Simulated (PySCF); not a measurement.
Isomers of C3H6Cl2, mass 111.985 u with the commonest isotopes. Level of theory: PBE0-D3(BJ)/def2-SVP geometry optimisation, gas phase in PySCF. One conformer each, none proved a minimum here; rigid rotors.

Task: Order these by rotational constant A, smallest first.
A. `[Cl:1][CH2:2][CH2:3][CH2:4][Cl:5]` with Cl1–C2–C3–C4 63°, C2–C3–C4–Cl5 63°
B. `CC(C)(Cl)Cl`
C. `[CH3:1][C@@H:2]([Cl:3])[CH2:4][Cl:5]` with C1–C2–C4–Cl5 65°
D. `[CH3:1][CH2:2][CH:3]([Cl:4])[Cl:5]` with C1–C2–C3–Cl4 -62° (1,1-dichloropropane)

Result: D (3067 MHz), B (3684 MHz), A (6032 MHz), C (6875 MHz).

Task: Order these by rotational constant B, smallest first.
A. `[CH3:1][CH2:2][CH:3]([Cl:4])[Cl:5]` with C1–C2–C3–Cl4 -62°
B. `CC(C)(Cl)Cl`
C. `[CH3:1][C@@H:2]([Cl:3])[CH2:4][Cl:5]` with C1–C2–C4–Cl5 65°

Result: C (1469 MHz), B (2440 MHz), A (2798 MHz).

Task: Order these by rotational constant C, smallest first.
A. `[CH3:1][CH2:2][CH:3]([Cl:4])[Cl:5]` with C1–C2–C3–Cl4 -62°
B. `[CH3:1][C@@H:2]([Cl:3])[CH2:4][Cl:5]` with C1–C2–C4–Cl5 65°
C. `CC(C)(Cl)Cl`
D. `[Cl:1][CH2:2][CH2:3][CH2:4][Cl:5]` with Cl1–C2–C3–C4 63°, C2–C3–C4–Cl5 63° (1,3-dichloropropane)

Result: B (1264 MHz), D (1350 MHz), A (1735 MHz), C (2153 MHz).

```
        SMILES  point group  Ia (u·Å²)  Ib (u·Å²)  Ic (u·Å²)      κ  μa (D)  μb (D)  μc (D)
     CCC(Cl)Cl           Cs     164.79     180.62     291.25   0.60    0.00    1.43    1.37
   CC(C)(Cl)Cl          C2v     137.16     207.10     234.78  -0.62    0.00    2.19    0.00
C[C@@H](Cl)CCl           C1      73.51     343.96     399.83  -0.93    0.00    0.42    0.06
       ClCCCCl           C2      83.78     348.07     374.30  -0.96    0.00    2.17    0.00
```

Run times: 4 timed runs behind this (PBE0-D3(BJ)/def2-SVP geometry optimisation; inputs of 11 atoms) took 23 to 35 s of wall time each, on one thread of various AMD EPYC, Arm Neoverse and Intel Xeon processors. The hosts were shared with other jobs, which can slow a run.
